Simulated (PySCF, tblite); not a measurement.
# C2H4OS: metal-cation adducts

Aim: compute the metal-cation adducts of C2H4OS (`CC(=O)S`).

Computed with tblite 0.8.0 and PySCF 2.14.0 and routines of our own; the level stands in each step. Atoms count from 0.

## (1) The system as given

8 atoms, charge 0, multiplicity 1; geometry from: start built from the parent or by distance geometry.

## (2) Optimising the geometry with GFN2-xTB

What the job is given:

```
{"job": {"kind": "relax", "xc": "GFN2-xTB", "basis": "xTB"}, "charge": 0, "multiplicity": 1}
C     -0.773100    -0.412000     0.049000
C      0.098500     0.796000    -0.068300
O     -0.298600     1.921100     0.184200
S      1.837600     0.543400    -0.526200
H     -1.690000    -0.262400    -0.577400
H     -1.097200    -0.577800     1.079100
H     -0.279600    -1.313300    -0.338100
H      2.220500    -0.676100     0.148600
```

Launch:

```console
> OMP_NUM_THREADS=1 python redox_run.py task.json out
```

This one command runs all jobs of the session in turn.

Output:

```text
step      E/eV     max force
  0    -370.28622    2.127
  1    -370.36772    2.766
  2    -370.44823    0.746
  3    -370.47065    0.464
  4    -370.48297    0.482
  5    -370.50540    0.429
  6    -370.51466    0.374
  7    -370.52565    0.384
  8    -370.53814    0.470
  9    -370.54992    0.403
 10    -370.55875    0.271
 11    -370.56590    0.250
 12    -370.57394    0.300
 13    -370.58377    0.336
 14    -370.59186    0.252
 15    -370.59824    0.291
 16    -370.60357    0.330
 17    -370.60774    0.237
 18    -370.61118    0.169
 19    -370.61368    0.170
 20    -370.61593    0.226
 21    -370.61777    0.175
 22    -370.61909    0.096
 23    -370.61989    0.082
 24    -370.62089    0.127
 25    -370.62183    0.141
 26    -370.62274    0.097
 27    -370.62356    0.085
 28    -370.62447    0.111
 29    -370.62536    0.110
 30    -370.62600    0.076
 31    -370.62626    0.035
 32    -370.62634    0.041
 33    -370.62643    0.032
 34    -370.62662    0.042
 35    -370.62687    0.047
 36    -370.62713    0.052
 37    -370.62753    0.069
 38    -370.62824    0.094
 39    -370.62955    0.125
 40    -370.63155    0.222
 41    -370.63471    0.308
 42    -370.63969    0.278
 43    -370.64342    0.268
 44    -370.64624    0.221
 45    -370.64958    0.316
 46    -370.65228    0.132
 47    -370.65422    0.094
 48    -370.65661    0.138
 49    -370.65801    0.081
 50    -370.65884    0.062
 51    -370.65881    0.123
 52    -370.65937    0.055
 53    -370.65952    0.038
 54    -370.65969    0.021
 55    -370.65972    0.017
 56    -370.65976    0.013
 57    -370.65977    0.011
 58    -370.65979    0.009
```

Along the way: (not every step is listed)

```csv
step,energy from step 0 (eV),largest force (eV/Å)
0,0.0000,2.1265
1,-0.0815,2.7660
2,-0.1620,0.7459
3,-0.1844,0.4637
4,-0.1968,0.4817
5,-0.2192,0.4292
6,-0.2284,0.3745
7,-0.2394,0.3843
8,-0.2519,0.4702
12,-0.2877,0.3003
16,-0.3173,0.3300
20,-0.3297,0.2260
24,-0.3347,0.1268
28,-0.3382,0.1107
32,-0.3401,0.0409
36,-0.3409,0.0519
40,-0.3453,0.2224
44,-0.3600,0.2210
48,-0.3704,0.1383
52,-0.3732,0.0555
53,-0.3733,0.0383
54,-0.3735,0.0208
55,-0.3735,0.0170
56,-0.3735,0.0127
57,-0.3735,0.0108
58,-0.3736,0.0091
```

Close pairs (by a distance rule), those that changed most:

```csv
bond,before (Å),after (Å),change (Å)
S3–H7,1.445,1.334,-0.112
C0–H4,1.120,1.088,-0.033
C1–O2,1.220,1.192,-0.027
C1–S3,1.816,1.793,-0.023
C0–H6,1.098,1.089,-0.009
C0–C1,1.494,1.499,+0.005
C0–H5,1.093,1.088,-0.004
```

The end geometry stands in the next job.

## (3) Harmonic vibrations with GFN2-xTB

What the job is given:

```
{"job": {"kind": "ir", "xc": "GFN2-xTB", "basis": "xTB"}, "charge": 0, "multiplicity": 1}
C     -0.712350    -0.418511     0.018107
C      0.099175     0.832276    -0.140745
O     -0.325076     1.926122    -0.353216
S      1.867785     0.584587     0.019151
H     -1.767157    -0.175141    -0.090052
H     -0.540409    -0.850906     1.001933
H     -0.429552    -1.148442    -0.738353
H      1.825699    -0.731161     0.234045
```

Output:

```text
mode    cm-1     km/mol
  1     139.5      0.71
  2     302.9     31.06
  3     341.1      0.13
  4     434.9      3.08
  5     501.8      3.06
  6     630.7     64.27
  7     825.6     15.89
  8     988.2     46.71
  9     990.5     17.93
 10    1087.6    185.97
 11    1366.9     30.88
 12    1443.7      5.02
 13    1451.9     16.91
 14    1792.1    463.52
 15    2422.2    106.45
 16    3022.8      4.14
 17    3027.2      5.84
 18    3045.0      4.96
ZPE 142.444  H(298)-E 158.371  G(298)-E 68.868 kJ/mol  S 300.19 J/(mol K)
```

The strongest bands and the atoms that carry them (share of the mass-weighted mode):

```csv
cm⁻¹,km/mol,atoms
303,31.1,H7 89 %
631,64.3,"C1 35 %, S3 18 %, C0 15 %, O2 14 %"
988,46.7,"C0 25 %, C1 18 %, H6 17 %, O2 13 %"
990,17.9,"H5 32 %, H6 26 %, C0 18 %, C1 18 %"
1088,186.0,"C1 38 %, H4 31 %, C0 20 %"
1367,30.9,"H5 30 %, H6 30 %, H4 20 %, C0 19 %"
1792,463.5,"C1 60 %, O2 39 %"
2422,106.5,H7 97 %
```

## (4) Geometry optimisation at PBE0-D3(BJ)/def2-SVP

Settings changed since step 3:

```diff
@@ -1,2 +1,2 @@
-{"job": {"kind": "ir", "xc": "GFN2-xTB", "basis": "xTB"}, "charge": 0, "multiplicity": 1}
+{"job": {"xc": "PBE0", "basis": "def2-SVP", "d3": "d3bj", "grid": 1, "kind": "geom"}, "charge": 0, "multiplicity": 1}
 C     -0.712350    -0.418511     0.018107
```

Output:

```text
step   0  E = -551.48750912  max force = 0.009726
step   1  E = -551.48830860  max force = 0.002674
step   2  E = -551.48832958  max force = 0.000194
step   3  E = -551.48832884  max force = 0.000236
optimisation converged
```

Run time: 5.6 s. Hardware: 1 thread of Arm Neoverse V2, shared host.

The steps of the relaxation:

```csv
step,energy from step 0 (eV),largest force component (eV/Å)
0,0.0000,0.5001
1,-0.0218,0.1375
2,-0.0223,0.0100
3,-0.0223,0.0121
```

Distances of close pairs at the start and the end, largest changes first:

```csv
bond,before (Å),after (Å),change (Å)
S3–H7,1.334,1.350,+0.016
C0–H5,1.088,1.100,+0.012
C0–H6,1.089,1.100,+0.012
C0–H4,1.088,1.097,+0.010
C1–S3,1.793,1.802,+0.009
C0–C1,1.499,1.507,+0.007
C1–O2,1.192,1.197,+0.005
```

The next job starts from the end point, and lists it.

```csv
at the end point,value
point group (found at 0.08 Å tolerance),Cs
"rotational constants (GHz, main isotopes)","9.976, 4.890, 3.351"
dipole moment (D),3.48
```

## (5) Single point (C2H4OS): PBE0-D3(BJ)/def2-TZVP

Geometry: PBE0-D3(BJ)/def2-SVP.

What the job is given:

```
{"job": {"kind": "sp", "xc": "PBE0", "basis": "def2-TZVP", "d3": "d3bj", "grid": 2}, "charge": 0, "multiplicity": 1}
C     -0.735089    -0.413809     0.014058
C      0.118171     0.817481    -0.147644
O     -0.309092     1.909865    -0.386047
S      1.896530     0.593507     0.036051
H     -1.787375    -0.127479    -0.109140
H     -0.583589    -0.859504     1.008434
H     -0.464079    -1.168019    -0.739883
H      1.881180    -0.734602     0.277398
```

Output:

```text
coarse grid: 7368 points
cycle   1  E = -551.6795843859  dE =  4.761e-01  |g| = 7.915e-01  |ddm| = 2.156e+00
cycle   2  E = -551.1387807875  dE =  5.408e-01  |g| = 1.836e+00  |ddm| = 2.613e+00
cycle   3  E = -551.8004433174  dE = -6.617e-01  |g| = 1.321e-01  |ddm| = 2.138e+00
cycle   4  E = -551.8041052363  dE = -3.662e-03  |g| = 6.761e-02  |ddm| = 1.599e-01
cycle   5  E = -551.8050602819  dE = -9.550e-04  |g| = 1.398e-02  |ddm| = 5.238e-02
cycle   6  E = -551.8050986561  dE = -3.837e-05  |g| = 5.963e-03  |ddm| = 1.398e-02
cycle   7  E = -551.8051080928  dE = -9.437e-06  |g| = 1.237e-03  |ddm| = 7.377e-03
final grid: 66864 points
cycle   8  E = -551.8025640303  dE = -1.731e-05  |g| = 1.195e-02  |ddm| = 3.272e-02
cycle   9  E = -551.8025071266  dE =  5.690e-05  |g| = 2.094e-02  |ddm| = 1.912e-02
cycle  10  E = -551.8025886768  dE = -8.155e-05  |g| = 2.936e-03  |ddm| = 1.317e-02
cycle  11  E = -551.8025903330  dE = -1.656e-06  |g| = 4.483e-04  |ddm| = 2.606e-03
cycle  12  E = -551.8025903860  dE = -5.299e-08  |g| = 1.261e-04  |ddm| = 5.687e-04
cycle  13  E = -551.8025903898  dE = -3.811e-09  |g| = 3.349e-05  |ddm| = 1.395e-04
converged SCF energy = -551.8025903898
```

Run time: 4.6 s. Hardware: 1 thread of Arm Neoverse V2, shared host; peak memory 0.55 GiB.

## (6) Relaxing the molecule with GFN2-xTB

This step treats C₂H₄AgOS+, `CC(=O)S.[Ag+]`.

What the job is given:

```
{"job": {"kind": "relax", "xc": "GFN2-xTB", "basis": "xTB"}, "charge": 1, "multiplicity": 1}
C     -0.718800    -0.419900     0.008800
C      0.107400     0.826100    -0.170700
O     -0.291600     1.902300    -0.382900
S      1.894000     0.608100     0.015400
H     -1.790600    -0.131300    -0.097800
H     -0.594600    -0.861200     0.999700
H     -0.463700    -1.162200    -0.750900
H      1.892600    -0.725600     0.282400
Ag     0.316100     2.024600     1.782500
```

Output:

```text
step      E/eV     max force
  0    -464.48005    3.978
  1    -464.48605    3.338
  2    -464.59308    0.772
  3    -464.60253    0.408
  4    -464.60733    0.383
  5    -464.62689    0.322
  6    -464.63422    0.337
  7    -464.64906    0.312
  8    -464.66056    0.365
  9    -464.67968    0.426
 10    -464.70537    0.537
 11    -464.73708    0.667
 12    -464.76896    0.719
 13    -464.80599    0.731
 14    -464.84311    0.657
 15    -464.89450    0.654
 16    -464.93497    0.669
 17    -464.97021    0.555
 18    -465.00211    0.771
 19    -465.02947    0.988
 20    -465.06408    0.442
 21    -465.08732    0.308
 22    -465.09930    0.330
 23    -465.11065    0.239
 24    -465.11740    0.257
 25    -465.12353    0.211
 26    -465.12848    0.193
 27    -465.13200    0.200
 28    -465.13403    0.140
 29    -465.13521    0.105
 30    -465.13620    0.098
 31    -465.13718    0.096
 32    -465.13814    0.105
 33    -465.13899    0.098
 34    -465.13962    0.078
 35    -465.14005    0.078
 36    -465.14045    0.062
 37    -465.14088    0.070
 38    -465.14119    0.054
 39    -465.14133    0.036
 40    -465.14138    0.021
 41    -465.14141    0.019
 42    -465.14144    0.023
 43    -465.14147    0.018
 44    -465.14151    0.023
 45    -465.14155    0.032
 46    -465.14161    0.036
 47    -465.14169    0.034
 48    -465.14175    0.023
 49    -465.14179    0.019
 50    -465.14182    0.018
 51    -465.14189    0.037
 52    -465.14201    0.059
 53    -465.14219    0.071
 54    -465.14244    0.062
 55    -465.14272    0.051
 56    -465.14316    0.073
 57    -465.14445    0.168
 58    -465.14698    0.211
 59    -465.15657    0.370
 60    -465.15926    0.354
 61    -465.12102    1.321
 62    -465.18094    0.234
 63    -465.18641    0.223
 64    -465.19559    0.197
 65    -465.19889    0.223
 66    -465.20575    0.161
 67    -465.21059    0.337
 68    -465.21212    0.218
 69    -465.21504    0.169
 70    -465.21697    0.200
 71    -465.22430    0.198
 72    -465.22698    0.141
 73    -465.22776    0.113
 74    -465.22819    0.055
 75    -465.22831    0.026
 76    -465.22837    0.011
 77    -465.22839    0.011
 78    -465.22840    0.007
```

Along the way: (not every step is listed)

```csv
step,energy from step 0 (eV),largest force (eV/Å)
0,0.0000,3.9782
1,-0.0060,3.3380
2,-0.1130,0.7715
3,-0.1225,0.4077
4,-0.1273,0.3831
5,-0.1468,0.3221
6,-0.1542,0.3371
7,-0.1690,0.3123
8,-0.1805,0.3651
14,-0.3631,0.6569
20,-0.5840,0.4416
26,-0.6484,0.1931
32,-0.6581,0.1052
38,-0.6611,0.0542
44,-0.6615,0.0234
50,-0.6618,0.0184
56,-0.6631,0.0729
62,-0.7009,0.2343
68,-0.7321,0.2181
73,-0.7477,0.1134
74,-0.7481,0.0550
75,-0.7483,0.0258
76,-0.7483,0.0111
77,-0.7483,0.0106
78,-0.7484,0.0072
```

Close pairs (by a distance rule), those that changed most:

```csv
bond,before (Å),after (Å),change (Å)
S3–Ag8,2.760,3.709,+0.949
C1–Ag8,2.301,3.215,+0.914
C1–S3,1.809,1.734,-0.075
O2–Ag8,2.252,2.182,-0.071
C1–O2,1.167,1.237,+0.069
C0–H4,1.115,1.088,-0.027
S3–H7,1.360,1.337,-0.023
C0–C1,1.506,1.483,-0.023
```

The next job starts from the end point, and lists it.

## (7) Vibrational analysis with GFN2-xTB

What the job is given:

```
{"job": {"kind": "ir", "xc": "GFN2-xTB", "basis": "xTB"}, "charge": 1, "multiplicity": 1}
C     -0.760391    -0.524217    -0.167013
C      0.149025     0.551937     0.295375
O     -0.246268     1.710219     0.472533
S      1.819107     0.187359     0.586318
H     -1.784422    -0.156275    -0.182706
H     -0.695195    -1.398818     0.478126
H     -0.484278    -0.833744    -1.175790
H      1.792898    -1.114130     0.282584
Ag     0.560429     3.638550     1.097139
```

Output:

```text
mode    cm-1     km/mol
  1      42.8      5.80
  2      83.4     26.74
  3     107.9      3.76
  4     197.1      4.71
  5     347.0     11.36
  6     351.2     25.94
  7     459.5      9.59
  8     494.2      0.80
  9     689.3     27.77
 10     833.1     31.57
 11     974.5     20.55
 12    1001.7     23.46
 13    1134.2    225.94
 14    1353.9     87.02
 15    1406.3     35.22
 16    1414.1     32.86
 17    1568.6    574.42
 18    2400.7     35.00
 19    3003.1     10.64
 20    3027.3     13.89
 21    3051.3      3.62
ZPE 143.200  H(298)-E 164.729  G(298)-E 55.870 kJ/mol  S 365.11 J/(mol K)
```

The strongest bands and the atoms that carry them (share of the mass-weighted mode):

```csv
cm⁻¹,km/mol,atoms
689,27.8,"C1 26 %, S3 22 %, C0 18 %, O2 16 %"
833,31.6,H7 81 %
1134,225.9,"C1 56 %, C0 19 %, H4 18 %"
1354,87.0,"H6 37 %, H5 36 %, C0 16 %, H4 11 %"
1406,35.2,"H6 46 %, H4 33 %, H5 13 %"
1414,32.9,"H4 49 %, H5 40 %"
1569,574.4,"C1 61 %, O2 35 %"
2401,35.0,H7 97 %
```

## (8) Optimising the geometry at PBE0-D3(BJ)/def2-SVP

This step treats C2H4AgOS+, `CC(=O)S.[Ag+]`.

Settings changed since step 7:

```diff
@@ -1,2 +1,2 @@
-{"job": {"kind": "ir", "xc": "GFN2-xTB", "basis": "xTB"}, "charge": 1, "multiplicity": 1}
+{"job": {"xc": "PBE0", "basis": "def2-SVP", "d3": "d3bj", "grid": 1, "kind": "geom"}, "charge": 1, "multiplicity": 1}
 C     -0.760391    -0.524217    -0.167013
```

Output:

```text
step   0  E = -698.20683124  max force = 0.008979
step   1  E = -698.20770357  max force = 0.002257
step   2  E = -698.20771776  max force = 0.001320
step   3  E = -698.20772314  max force = 0.000925
step   4  E = -698.20773123  max force = 0.000233
optimisation converged
```

It took 21 s on 1 thread of Arm Neoverse V2, shared host.

The steps of the relaxation:

```csv
step,energy from step 0 (eV),largest force component (eV/Å)
0,0.0000,0.4617
1,-0.0237,0.1161
2,-0.0241,0.0679
3,-0.0243,0.0476
4,-0.0245,0.0120
```

Distances of close pairs at the start and the end, largest changes first:

```csv
bond,before (Å),after (Å),change (Å)
S3–H7,1.337,1.352,+0.015
C1–S3,1.734,1.746,+0.012
C0–H6,1.091,1.102,+0.011
C0–H5,1.089,1.100,+0.011
C0–H4,1.088,1.097,+0.009
C0–C1,1.483,1.489,+0.006
O2–Ag8,2.182,2.178,-0.004
C1–O2,1.237,1.233,-0.004
```

The end geometry stands in the next job.

```csv
at the end point,value
point group (found at 0.08 Å tolerance),C1
"rotational constants (GHz, main isotopes)","4.949, 1.025, 0.854"
```

## (9) Single point (C2H4AgOS+): PBE0-D3(BJ)/def2-TZVP

Geometry: PBE0-D3(BJ)/def2-SVP.

What the job is given:

```
{"job": {"kind": "sp", "xc": "PBE0", "basis": "def2-TZVP", "d3": "d3bj", "grid": 2}, "charge": 1, "multiplicity": 1}
C     -0.802994    -0.517430    -0.171483
C      0.110589     0.564031     0.289514
O     -0.296359     1.715747     0.458194
S      1.801141     0.248603     0.591237
H     -1.831399    -0.136418    -0.190494
H     -0.735321    -1.396170     0.486639
H     -0.511515    -0.834690    -1.185927
H      1.828428    -1.071558     0.302278
Ag     0.788422     3.489627     1.106573
```

Output:

```text
coarse grid: 39952 points
cycle   1  E = -695.5030320663  dE = -7.079e+00  |g| = 3.606e+00  |ddm| = 7.619e+00
cycle   2  E = -643.2673316453  dE =  5.224e+01  |g| = 1.048e+01  |ddm| = 1.905e+01
cycle   3  E = -697.3522580190  dE = -5.408e+01  |g| = 1.174e+00  |ddm| = 1.851e+01
cycle   4  E = -687.6379620562  dE =  9.714e+00  |g| = 5.763e+00  |ddm| = 5.874e+00
cycle   5  E = -697.5622776971  dE = -9.924e+00  |g| = 1.940e+00  |ddm| = 3.929e+00
cycle   6  E = -697.2113861024  dE =  3.509e-01  |g| = 2.334e+00  |ddm| = 1.473e+00
cycle   7  E = -697.8032790262  dE = -5.919e-01  |g| = 1.639e+00  |ddm| = 5.794e-01
cycle   8  E = -698.4697652264  dE = -6.665e-01  |g| = 4.948e-01  |ddm| = 1.409e+00
cycle   9  E = -698.5285498622  dE = -5.878e-02  |g| = 2.606e-01  |ddm| = 3.916e-01
cycle  10  E = -698.5487812098  dE = -2.023e-02  |g| = 1.034e-01  |ddm| = 3.080e-01
cycle  11  E = -698.5513117712  dE = -2.531e-03  |g| = 4.559e-02  |ddm| = 1.182e-01
cycle  12  E = -698.5519383563  dE = -6.266e-04  |g| = 8.407e-03  |ddm| = 6.394e-02
cycle  13  E = -698.5519557422  dE = -1.739e-05  |g| = 3.279e-03  |ddm| = 9.392e-03
cycle  14  E = -698.5519584950  dE = -2.753e-06  |g| = 5.421e-04  |ddm| = 3.090e-03
final grid: 81304 points
cycle  15  E = -698.5519802334  dE = -1.087e-07  |g| = 6.080e-04  |ddm| = 2.330e-03
cycle  16  E = -698.5519801528  dE =  8.058e-08  |g| = 8.978e-04  |ddm| = 9.248e-04
cycle  17  E = -698.5519803039  dE = -1.511e-07  |g| = 1.945e-04  |ddm| = 5.698e-04
cycle  18  E = -698.5519803105  dE = -6.603e-09  |g| = 2.555e-05  |ddm| = 1.194e-04
converged SCF energy = -698.5519803105
```

Wall time 12 s (1 thread of Arm Neoverse V2, shared host); peak memory 0.67 GiB.

## (10) Single point (Ag+): PBE0-D3(BJ)/def2-TZVP

Geometry: atom.

What the job is given:

```
{"job": {"kind": "sp", "xc": "PBE0", "basis": "def2-TZVP", "d3": "d3bj", "grid": 2}, "charge": 1, "multiplicity": 1}
Ag     0.000000     0.000000     0.000000
```

Output:

```text
coarse grid: 8208 points
cycle   1  E = -145.6464467236  dE = -9.506e+00  |g| = 2.776e+00  |ddm| = 4.760e+00
cycle   2  E = -142.5703717949  dE =  3.076e+00  |g| = 4.958e+00  |ddm| = 3.632e+00
cycle   3  E = -146.6543926745  dE = -4.084e+00  |g| = 4.182e-01  |ddm| = 2.835e+00
cycle   4  E = -146.6844301193  dE = -3.004e-02  |g| = 1.980e-02  |ddm| = 2.335e-01
cycle   5  E = -146.6844761898  dE = -4.607e-05  |g| = 3.931e-03  |ddm| = 1.248e-02
cycle   6  E = -146.6844785873  dE = -2.398e-06  |g| = 3.157e-04  |ddm| = 2.875e-03
final grid: 14440 points
cycle   7  E = -146.6844786986  dE = -2.057e-08  |g| = 3.535e-04  |ddm| = 5.977e-04
cycle   8  E = -146.6844786932  dE =  5.386e-09  |g| = 4.274e-04  |ddm| = 3.767e-04
cycle   9  E = -146.6844787163  dE = -2.309e-08  |g| = 6.409e-06  |ddm| = 1.912e-04
cycle  10  E = -146.6844787164  dE = -7.640e-11  |g| = 1.503e-07  |ddm| = 3.884e-05
converged SCF energy = -146.6844787164
```

Wall time 0.17 s (1 thread of Arm Neoverse V2, shared host).

## (11) Optimising the geometry with GFN2-xTB

This step treats C2H4AgOS+, `CC(=O)S.[Ag+]`.

What the job is given:

```
{"job": {"kind": "relax", "xc": "GFN2-xTB", "basis": "xTB"}, "charge": 1, "multiplicity": 1}
C     -0.718800    -0.419900     0.008800
C      0.107400     0.826100    -0.170700
O     -0.291600     1.902300    -0.382900
S      1.894000     0.608100     0.015400
H     -1.790600    -0.131300    -0.097800
H     -0.594600    -0.861200     0.999700
H     -0.463700    -1.162200    -0.750900
H      1.892600    -0.725600     0.282400
Ag     3.969200     2.204900    -0.080000
```

Output:

```text
step      E/eV     max force
  0    -464.37709    1.865
  1    -464.44037    1.904
  2    -464.49571    0.499
  3    -464.50944    0.471
  4    -464.53707    0.539
  5    -464.55475    0.558
  6    -464.57386    0.536
  7    -464.58971    0.453
  8    -464.60242    0.252
  9    -464.60744    0.188
 10    -464.60999    0.130
 11    -464.61185    0.145
 12    -464.61353    0.180
 13    -464.61535    0.208
 14    -464.61807    0.230
 15    -464.62433    0.409
 16    -464.63238    0.862
 17    -464.64814    0.708
 18    -464.69409    0.498
 19    -464.71404    0.411
 20    -464.72361    0.529
 21    -464.73739    0.354
 22    -464.77723    0.528
 23    -464.79604    0.538
 24    -464.81295    0.512
 25    -464.82560    0.271
 26    -464.83600    0.350
 27    -464.84328    0.323
 28    -464.84774    0.195
 29    -464.85080    0.172
 30    -464.85554    0.156
 31    -464.85985    0.153
 32    -464.86501    0.246
 33    -464.87086    0.322
 34    -464.88113    0.375
 35    -464.89878    0.364
 36    -464.92113    0.717
 37    -464.93859    0.415
 38    -464.96126    0.460
 39    -464.97993    0.425
 40    -464.99313    0.667
 41    -465.01266    0.489
 42    -465.04464    0.442
 43    -465.07069    0.438
 44    -465.09236    0.407
 45    -465.11453    0.335
 46    -465.13511    0.231
 47    -465.14221    0.143
 48    -465.14366    0.095
 49    -465.14439    0.092
 50    -465.14516    0.081
 51    -465.14653    0.078
 52    -465.14763    0.111
 53    -465.14898    0.163
 54    -465.14994    0.116
 55    -465.15051    0.066
 56    -465.15087    0.058
 57    -465.15116    0.075
 58    -465.15138    0.054
 59    -465.15154    0.038
 60    -465.15169    0.062
 61    -465.15186    0.068
 62    -465.15203    0.060
 63    -465.15214    0.035
 64    -465.15223    0.035
 65    -465.15238    0.074
 66    -465.15273    0.143
 67    -465.15351    0.232
 68    -465.15509    0.284
 69    -465.15684    0.176
 70    -465.15774    0.089
 71    -465.15768    0.123
 72    -465.15820    0.024
 73    -465.15825    0.022
 74    -465.15829    0.027
 75    -465.15833    0.026
 76    -465.15836    0.015
 77    -465.15839    0.019
 78    -465.15844    0.038
 79    -465.15852    0.069
 80    -465.15871    0.109
 81    -465.15917    0.168
 82    -465.16017    0.253
 83    -465.16161    0.232
 84    -465.16336    0.131
 85    -465.16404    0.121
 86    -465.16353    0.146
 87    -465.16449    0.022
 88    -465.16462    0.054
 89    -465.16475    0.047
 90    -465.16522    0.036
 91    -465.16532    0.020
 92    -465.16535    0.022
 93    -465.16537    0.009
```

The steps of the relaxation: (not every step is listed)

```csv
step,energy from step 0 (eV),largest force (eV/Å)
0,0.0000,1.8652
1,-0.0633,1.9042
2,-0.1186,0.4994
3,-0.1323,0.4706
4,-0.1600,0.5393
5,-0.1777,0.5577
6,-0.1968,0.5359
7,-0.2126,0.4527
8,-0.2253,0.2516
16,-0.2553,0.8621
24,-0.4359,0.5119
32,-0.4879,0.2460
40,-0.6160,0.6673
48,-0.7666,0.0953
56,-0.7738,0.0585
64,-0.7751,0.0353
72,-0.7811,0.0237
80,-0.7816,0.1090
88,-0.7875,0.0543
89,-0.7877,0.0468
90,-0.7881,0.0356
91,-0.7882,0.0205
92,-0.7883,0.0220
93,-0.7883,0.0089
```

Distances of close pairs at the start and the end, largest changes first:

```csv
bond,before (Å),after (Å),change (Å)
O2–Ag8,4.282,2.505,-1.777
C1–S3,1.809,1.902,+0.092
C0–C1,1.506,1.458,-0.048
C0–H4,1.115,1.089,-0.026
S3–H7,1.360,1.335,-0.025
C1–O2,1.167,1.192,+0.024
S3–Ag8,2.620,2.639,+0.019
C0–H5,1.092,1.090,-0.002
```

The next job starts from the end point, and lists it.

(Part 1 of 4 ends here.)
